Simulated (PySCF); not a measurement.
# One shape, several levels: BPH6 (SMILES [BH3-][PH3+])

Aim: a comparison of 6 runs (HF/3-21G, HF/def2-SVP, B3LYP/6-31G*, BP86/pcseg-1, PBE0/def2-SVP, PBE0/def2-SVPD) of BPH6. The job is set up through a Python script.

The calculation is run with PySCF 2.14.0.

## Step 1: Starting point

BPH6: 8 atoms, total charge 0, spin state singlet. As SMILES, `[BH3-][PH3+]`. The shape is that of a PBE0-D4/def2-TZVP optimisation.

Bond lengths: B1–P2 1.910 Å, B1–H3 1.209 Å, B1–H4 1.209 Å, B1–H5 1.209 Å, P2–H6 1.408 Å, P2–H7 1.409 Å, P2–H8 1.408 Å. Some angles: B1–P2–H6 118.0°, B1–P2–H7 118.1°, B1–P2–H8 118.0°, P2–B1–H3 103.8°, P2–B1–H4 103.8°, P2–B1–H5 103.8°, H6–P2–H7 99.7°, H6–P2–H8 99.7°, H7–P2–H8 99.7°, H3–B1–H4 114.5°.

## Step 2: Energy and forces at HF/3-21G (run 1)

File calc.py:

```python
import pyscf.grad
from pyscf import gto

mol = gto.M(
    atom='''
B     -1.050877     0.429346    -1.727210
P      0.819952    -0.343174     1.261770
H     -3.200062     0.648365    -0.982847
H     -0.695041    -1.379878    -3.076474
H     -0.104880     2.370095    -2.475352
H      0.791417     1.428066     3.248061
H      3.445160    -0.718663     1.033869
H      0.168564    -2.542060     2.612735
''',
    verbose=3,
    max_memory=1860,
    charge=0,
    unit='bohr',
    basis='3-21g',
)

mf = mol.RHF()
mf.conv_tol = 1e-10
mf.kernel()
if not mf.converged:
    mf = mf.newton().run(mf.mo_coeff, mf.mo_occ)

e_final = mf.e_tot
print(f'total energy: {e_final:.8f} hartree')
grad = mf.Gradients().kernel()
mf.analyze()
```

Started as:

```
$ OMP_NUM_THREADS=1 python calc.py
```

Standard output:

```text
converged SCF energy = -366.948024669706
total energy: -366.94802467 hartree
--------------- RHF gradients ---------------
         x                y                z
0 B     0.0154243270    -0.0064056622     0.0246347775
1 P    -0.0230027973     0.0095398959    -0.0367141609
2 H    -0.0013404532    -0.0003647072     0.0036047982
3 H     0.0020909421    -0.0031332632     0.0007186090
4 H     0.0029204534     0.0020057764     0.0015490332
5 H     0.0013076662    -0.0005900475     0.0020336784
6 H     0.0012800773    -0.0005395011     0.0021015324
7 H     0.0013197845    -0.0005124911     0.0020717323
----------------------------------------------
**** MO energy ****
MO #1   energy= -79.4429343876839  occ= 2
MO #2   energy= -7.52177789527191  occ= 2
MO #3   energy= -7.48885796228915  occ= 2
MO #4   energy= -5.40601249012074  occ= 2
MO #5   energy= -5.40601175595923  occ= 2
MO #6   energy= -5.40599868305639  occ= 2
MO #7   energy= -0.946701466241471 occ= 2
MO #8   energy= -0.699932902249854 occ= 2
MO #9   energy= -0.589135203948258 occ= 2
MO #10  energy= -0.589108609197805 occ= 2
MO #11  energy= -0.44397580919416  occ= 2
MO #12  energy= -0.431624533013867 occ= 2
MO #13  energy= -0.43160559069704  occ= 2
MO #14  energy= 0.16529306826043   occ= 0
MO #15  energy= 0.16529650286018   occ= 0
MO #16  energy= 0.223361312562725  occ= 0
MO #17  energy= 0.236402398370262  occ= 0
MO #18  energy= 0.341484160922756  occ= 0
MO #19  energy= 0.341520770174208  occ= 0
MO #20  energy= 0.378428589057227  occ= 0
MO #21  energy= 0.572081221410017  occ= 0
MO #22  energy= 0.572104729998276  occ= 0
MO #23  energy= 0.59676993029761   occ= 0
MO #24  energy= 0.681752557851638  occ= 0
MO #25  energy= 0.681778950245055  occ= 0
MO #26  energy= 0.718142458617684  occ= 0
MO #27  energy= 0.764848842690249  occ= 0
MO #28  energy= 1.16170785959837   occ= 0
MO #29  energy= 1.24041264383432   occ= 0
MO #30  energy= 1.2404229471289    occ= 0
MO #31  energy= 1.27230223537854   occ= 0
MO #32  energy= 1.45699980437406   occ= 0
MO #33  energy= 1.45706709392802   occ= 0
MO #34  energy= 1.48876299421991   occ= 0
 ** Mulliken atomic charges  **
charge of    0B =     -0.48080
charge of    1P =      0.50896
charge of    2H =     -0.02467
charge of    3H =     -0.02463
charge of    4H =     -0.02467
charge of    5H =      0.01528
charge of    6H =      0.01526
charge of    7H =      0.01526
Dipole moment(X, Y, Z, Debye):  2.39382, -0.98863,  3.82440
```

Wall time 7.2 s (1 thread of Intel Xeon at 2.50GHz (Skylake/Cascade Lake), shared host); peak memory 0.12 GiB.

## Step 3: Energy and forces at HF/def2-SVP (run 2)

File job.py:

```python
from pyscf import gto, scf

mol = gto.M(
    atom='''
B     -1.050877     0.429346    -1.727210
P      0.819952    -0.343174     1.261770
H     -3.200062     0.648365    -0.982847
H     -0.695041    -1.379878    -3.076474
H     -0.104880     2.370095    -2.475352
H      0.791417     1.428066     3.248061
H      3.445160    -0.718663     1.033869
H      0.168564    -2.542060     2.612735
''',
    max_memory=1860,
    verbose=4,
    spin=0,
    basis='def2-svp',
    charge=0,
    unit='bohr',
)

hf = scf.RHF(mol)
hf.conv_tol = 1e-10
hf.kernel()
if not hf.converged:
    hf = hf.newton().run(hf.mo_coeff, hf.mo_occ)

energy = hf.e_tot
print('E = %.10f Eh' % energy)
grad = hf.nuc_grad_method().kernel()
hf.analyze()
```

Started as:

```
$ OMP_NUM_THREADS=1 python job.py
```

Standard output:

```text
PySCF version 2.14.0

[... 75 lines left out ...]
Nuclear Repulsion Energy =              59.544515529966873
[... 7 lines left out ...]
MO #2   energy= -7.55163941775249  occ= 2
[... 5 lines left out ...]
MO #8   energy= -0.689926711208085 occ= 2
[... 5 lines left out ...]
MO #14  energy= 0.14726746519023   occ= 0
[... 5 lines left out ...]
MO #20  energy= 0.320514917572786  occ= 0
[... 5 lines left out ...]
MO #26  energy= 0.493079911127787  occ= 0
[... 5 lines left out ...]
MO #32  energy= 0.845232896084658  occ= 0
[... 5 lines left out ...]
MO #38  energy= 1.1727219978492    occ= 0
[... 5 lines left out ...]
MO #44  energy= 1.68114115760957   occ= 0
[... 5 lines left out ...]
MO #50  energy= 1.91554901674689   occ= 0
[... 5 lines left out ...]
MO #56  energy= 2.41945309975966   occ= 0
[... 5 lines left out ...]
MO #62  energy= 2.93227779726835   occ= 0
[... 34 lines left out ...]
pop of  2 H 1s            1.02888
pop of  2 H 2s            0.00227
pop of  2 H 2px           0.00163
pop of  2 H 2py           0.00005
pop of  2 H 2pz           0.00010
pop of  3 H 1s            1.02885
pop of  3 H 2s            0.00227
pop of  3 H 2px           0.00004
pop of  3 H 2py           0.00085
pop of  3 H 2pz           0.00090
pop of  4 H 1s            1.02889
pop of  4 H 2s            0.00227
pop of  4 H 2px           0.00018
pop of  4 H 2py           0.00119
pop of  4 H 2pz           0.00041
pop of  5 H 1s            1.00633
pop of  5 H 2s            0.00782
pop of  5 H 2px           0.00001
pop of  5 H 2py           0.00278
pop of  5 H 2pz           0.00344
pop of  6 H 1s            1.00635
pop of  6 H 2s            0.00782
pop of  6 H 2px           0.00604
pop of  6 H 2py           0.00013
pop of  6 H 2pz           0.00007
pop of  7 H 1s            1.00635
pop of  7 H 2s            0.00782
pop of  7 H 2px           0.00040
pop of  7 H 2py           0.00425
pop of  7 H 2pz           0.00159
 ** Mulliken atomic charges  **
charge of    0B =     -0.47969
charge of    1P =      0.63970
charge of    2H =     -0.03294
charge of    3H =     -0.03291
charge of    4H =     -0.03294
charge of    5H =     -0.02039
charge of    6H =     -0.02041
charge of    7H =     -0.02041
Dipole moment(X, Y, Z, Debye):  2.38003, -0.98294,  3.80235
```

Run time: 10 s. Hardware: 1 thread of Intel Xeon at 2.50GHz (Skylake/Cascade Lake), shared host; peak memory 0.13 GiB.

Runs 3 to 5 aren't shown in full; the table further down has their settings and results.

## Step 4: Energy and forces at PBE0/def2-SVPD (run 6)

File calc.py:

```python
from pyscf import gto, dft

mol = gto.M(
    atom='''
B       -0.556100       0.227200      -0.914000
P        0.433900      -0.181600       0.667700
H       -1.693400       0.343100      -0.520100
H       -0.367800      -0.730200      -1.628000
H       -0.055500       1.254200      -1.309900
H        0.418800       0.755700       1.718800
H        1.823100      -0.380300       0.547100
H        0.089200      -1.345200       1.382600
''',
    verbose=4,
    basis='def2-svpd',
    max_memory=1860,
    spin=0,
)

mf = dft.RKS(mol, xc='pbe0')
mf.conv_tol = 1e-10
mf.grids.level = 5
mf.kernel()
if not mf.converged:
    mf = mf.newton().run(mf.mo_coeff, mf.mo_occ)

etot = mf.e_tot
print('Final energy', etot)
grad = mf.nuc_grad_method().kernel()
mf.analyze()
```

Started as:

```
$ OMP_NUM_THREADS=1 python calc.py
```

Standard output:

```text
PySCF version 2.14.0

[... 71 lines left out ...]
converged SCF energy = -369.484572836719
[... 23 lines left out ...]
MO #2   energy= -6.72610962239503  occ= 2
[... 8 lines left out ...]
MO #11  energy= -0.331048106307746 occ= 2
[... 8 lines left out ...]
MO #20  energy= 0.0881747279981737 occ= 0
[... 8 lines left out ...]
MO #29  energy= 0.246376814567187  occ= 0
[... 8 lines left out ...]
MO #38  energy= 0.331100704706523  occ= 0
[... 8 lines left out ...]
MO #47  energy= 0.500746090532366  occ= 0
[... 8 lines left out ...]
MO #56  energy= 0.698071253643944  occ= 0
[... 8 lines left out ...]
MO #65  energy= 1.02066313415683   occ= 0
[... 8 lines left out ...]
MO #74  energy= 1.57255493862772   occ= 0
[... 8 lines left out ...]
MO #83  energy= 1.98202924706679   occ= 0
[... 8 lines left out ...]
MO #92  energy= 2.68079741884606   occ= 0
[... 64 lines left out ...]
pop of  4 H 2px           0.00033
pop of  4 H 2py           0.00054
pop of  4 H 2pz           0.00079
pop of  4 H 3px           0.00083
pop of  4 H 3py           0.00040
pop of  4 H 3pz           0.00072
pop of  5 H 1s            0.97190
pop of  5 H 2s            0.00890
pop of  5 H 2px           0.00019
pop of  5 H 2py           0.00196
pop of  5 H 2pz           0.00177
pop of  5 H 3px           0.00077
pop of  5 H 3py           0.00069
pop of  5 H 3pz           0.00114
pop of  6 H 1s            0.97192
pop of  6 H 2s            0.00890
pop of  6 H 2px           0.00337
pop of  6 H 2py           0.00017
pop of  6 H 2pz           0.00039
pop of  6 H 3px           0.00105
pop of  6 H 3py           0.00076
pop of  6 H 3pz           0.00079
pop of  7 H 1s            0.97192
pop of  7 H 2s            0.00890
pop of  7 H 2px           0.00054
pop of  7 H 2py           0.00255
pop of  7 H 2pz           0.00083
pop of  7 H 3px           0.00071
pop of  7 H 3py           0.00085
pop of  7 H 3pz           0.00104
 ** Mulliken atomic charges  **
charge of    0B =     -0.58256
charge of    1P =      0.52127
charge of    2H =      0.00777
charge of    3H =      0.00779
charge of    4H =      0.00776
charge of    5H =      0.01267
charge of    6H =      0.01265
charge of    7H =      0.01265
Dipole moment(X, Y, Z, Debye):  2.10697, -0.87005,  3.36634
```

It took 47 s on 1 thread of Intel Xeon at 2.50GHz (Skylake/Cascade Lake), shared host; peak memory 0.92 GiB.

## Step 5: Overview of the runs

```csv
run,level,Cartesian functions,integration grid,energy (Eh),dipole moment (D),HOMO energy (eV),LUMO energy (eV),wall time
1,HF/3-21G,no,–,-366.948025,4.62,-11.74,4.50,7.2 s
2,HF/def2-SVP,no,–,-368.751453,4.59,-11.85,4.01,10 s
3,B3LYP/6-31G* (Cartesian functions),yes,5,-369.786026,4.06,-8.18,0.68,38 s
4,BP86/pcseg-1,no,5,-369.797070,4.15,-7.32,-0.48,58 s
5,PBE0/def2-SVP,no,5,-369.478983,4.30,-8.48,0.79,31 s
6,PBE0/def2-SVPD,no,5,-369.484573,4.07,-8.58,0.12,47 s
```

## Step 6: Results

| quantity | value |
| --- | --- |
| run 6: total energy | -369.48457 Eh |
| run 6: dipole moment | 4.07 D |
| run 6: HOMO energy | -8.58 eV |
| run 6: LUMO energy | 0.12 eV |
| run 6: HOMO–LUMO gap | 8.69 eV |
| run 6: largest force on an atom | 0.216 eV/Å |

What this shows: The dipole moment (its size) runs from 4.06 D (B3LYP/6-31G*) to 4.62 D (HF/3-21G). The two ends differ in method and basis. The HOMO–LUMO gap runs from 6.84 eV (BP86/pcseg-1) to 16.24 eV (HF/3-21G). Totals of different functionals can't be ranked against each other. All runs together took 3.2 min, the longest 58 s.
